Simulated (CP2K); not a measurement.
# C2HF2S− (SMILES F/C=C(/F)[S-]) at GFN1-xTB

Aim: the vertical electron affinity of C2HF2S− at GFN1-xTB, from 2 runs. 

Program for the calculation: CP2K 2026.2.

2 further runs of the same task are left out: 2 that didn't finish.

### 1 The structure to begin with

The species is C2HF2S− (6 atoms), meant as a singlet with charge -1. SMILES: `F/C=C(/F)[S-]`. The coordinates come from a GFN2-xTB relaxation.

Bond lengths: F1–C2 1.371 Å, C2–C3 1.344 Å, C3–F4 1.404 Å, C3–S5 1.674 Å, C2–H6 1.080 Å. Angles: F1–C2–C3 123.5°, C2–C3–F4 110.6°, C2–C3–S5 132.4°, F4–C3–S5 117.0°, F1–C2–H6 112.3°, C3–C2–H6 124.2°.

### 2 The energy at GFN1-xTB

molecule.xyz

```xyz
6

F     -1.377520     0.816470     0.919160
C     -0.253040     0.073510     0.665410
C      0.262040    -0.095580    -0.564130
F      1.410710    -0.900770    -0.513180
S     -0.207850     0.461130    -2.070860
H      0.165650    -0.354770     1.563600
```

calc.inp

```
&global
 project calc
 run_type ENERGY
 print_level MEDIUM
&end global
&force_eval
 method Quickstep
 &dft
  charge -1
  multiplicity 1
  &qs
   method XTB
   eps_default 1.0E-10
   &xtb
    gfn_type 1
    check_atomic_charges F
   &end xtb
  &end qs
  &poisson
   periodic NONE
   poisson_solver ANALYTIC
  &end poisson
  &scf
   scf_guess ATOMIC
   eps_scf 1.0E-06
   max_scf 40
   &ot ON
    minimizer CG
    preconditioner FULL_ALL
   &end ot
   &outer_scf
    eps_scf 1.0E-06
    max_scf 5
   &end outer_scf
  &end scf
  &print
   &moments
    periodic F
    reference COM
    max_moment 1
   &end moments
   &mo_cubes
    nlumo 3
    nhomo -1
    write_cube F
   &end mo_cubes
   &hirshfeld OFF
   &end hirshfeld
  &end print
 &end dft
 &subsys
  &cell
   abc [angstrom] 18.8 17.7 19.6
   periodic NONE
  &end cell
  &topology
   coord_file_name molecule.xyz
   coord_file_format XYZ
   &center_coordinates
   &end center_coordinates
  &end topology
 &end subsys
&end force_eval
```

Started as:

```console
$ OMP_NUM_THREADS=1 cp2k.psmp -i calc.inp > calc.out 2>&1
```

The log of the run, cut to the lines that bear on the results:

```text
CP2K| version string:                                       CP2K version 2026.2
[...]
 GLOBAL| Method name                                                        CP2K
[...]
 GLOBAL| Run type                                                         ENERGY
[...]
                             - Atoms:                                          6
[...]
                             - Spherical basis functions:                     27
[...]
 Number of electrons:                                                         30
[...]
     1 OT CG       0.15E+00    0.0     0.08299085       -18.8109149651 -1.88E+01
[...]
    13 OT CG       0.12E+00    0.0     0.00000034       -18.9282689484 -3.71E-11
  *** SCF run converged in    13 steps ***
[...]
 TB_DIPOLE| Moment [Debye]          0.25411329      -0.38956351       1.38860951
 TB_DIPOLE| Derivative [a.u.]       0.00000000       0.00000000       0.00000000
[...]
 ENERGY| Total FORCE_EVAL ( QS ) energy [hartree]            -18.928268948385234
[...]
```

It took 0.36 s on 1 thread of Arm Neoverse V2, shared host.

### 3 Doublet [C2HF2S]2−

molecule.xyz is that of step 2.

gas.inp

```
&GLOBAL
   PROJECT_NAME gas
   RUN_TYPE ENERGY
   PRINT_LEVEL MEDIUM
&END GLOBAL

&FORCE_EVAL
   METHOD QUICKSTEP
   &DFT
      CHARGE -2
      MULTIPLICITY 2
      UNRESTRICTED_KOHN_SHAM T
      # Quickstep
      &QS
         METHOD XTB
         EPS_DEFAULT 1.0E-10
         &XTB
            GFN_TYPE 1
            CHECK_ATOMIC_CHARGES F
         &END XTB
      &END QS
      &POISSON
         PERIODIC NONE
         POISSON_SOLVER ANALYTIC
      &END POISSON
      # SCF settings
      &SCF
         SCF_GUESS ATOMIC
         EPS_SCF 1.0E-06
         MAX_SCF 30
         &OT
            MINIMIZER DIIS
            PRECONDITIONER FULL_SINGLE_INVERSE
         &END OT
         &OUTER_SCF
            EPS_SCF 1.0E-06
            MAX_SCF 8
         &END OUTER_SCF
      &END SCF
      &PRINT
         &MOMENTS
            PERIODIC F
            REFERENCE COM
            MAX_MOMENT 1
         &END MOMENTS
         &MO_CUBES
            NLUMO 3
            NHOMO -1
            WRITE_CUBE F
         &END MO_CUBES
         &HIRSHFELD OFF
         &END HIRSHFELD
      &END PRINT
   &END DFT
   &SUBSYS
      # box in angstrom
      &CELL
         ABC 18.8 17.7 19.6
         PERIODIC NONE
      &END CELL
      &TOPOLOGY
         COORD_FILE_NAME molecule.xyz
         COORD_FILE_FORMAT XYZ
         &CENTER_COORDINATES
         &END CENTER_COORDINATES
      &END TOPOLOGY
   &END SUBSYS
&END FORCE_EVAL
```

Started as:

```console
$ OMP_NUM_THREADS=1 cp2k.psmp -i gas.inp > gas.out 2>&1
```

The log of the run, cut to the lines that bear on the results:

```text
CP2K| version string:                                       CP2K version 2026.2
[...]
 GLOBAL| Method name                                                        CP2K
[...]
 GLOBAL| Run type                                                         ENERGY
[...]
                             - Atoms:                                          6
[...]
                             - Spherical basis functions:                     27
[...]
 Number of electrons:                                                         16
[...]
     1 OT DIIS     0.80E-01    0.0     0.02032366       -18.7512783378 -1.88E+01
[...]
    17 OT DIIS     0.80E-01    0.0     0.00000065       -18.7912214775 -1.52E-10
  *** SCF run converged in    17 steps ***
[...]
 TB_DIPOLE| Moment [Debye]          0.26958429      -0.39722068       1.37375270
 TB_DIPOLE| Derivative [a.u.]       0.00000000       0.00000000       0.00000000
[...]
 ENERGY| Total FORCE_EVAL ( QS ) energy [hartree]            -18.791221477481507
[...]
```

Run time: 0.48 s. Hardware: 1 thread of Arm Neoverse V2, shared host.

### 4 What came out

At GFN1-xTB:

| quantity | value |
| --- | --- |
| singlet C2HF2S−: total energy | -18.92827 Eh |
| singlet C2HF2S−: HOMO energy | -3.75 eV |
| singlet C2HF2S−: dispersion energy | -4.37 kJ/mol |
| doublet [C2HF2S]2−: total energy | -18.79122 Eh |
| doublet [C2HF2S]2−: HOMO energy (highest over α and β) | 7.51 eV |
| doublet [C2HF2S]2−: dispersion energy | -4.37 kJ/mol |
| vertical electron affinity (to the doublet dianion) | -3.729 eV |

**Reading.** The dianion lies 3.73 eV (86 kcal/mol) above the anion: the electron isn't bound at this level. The HOMO (doublet [C2HF2S]2−) lies at positive energy, 7.51 eV: the electron is unbound at this level or held by a compact basis; values depend on the basis.
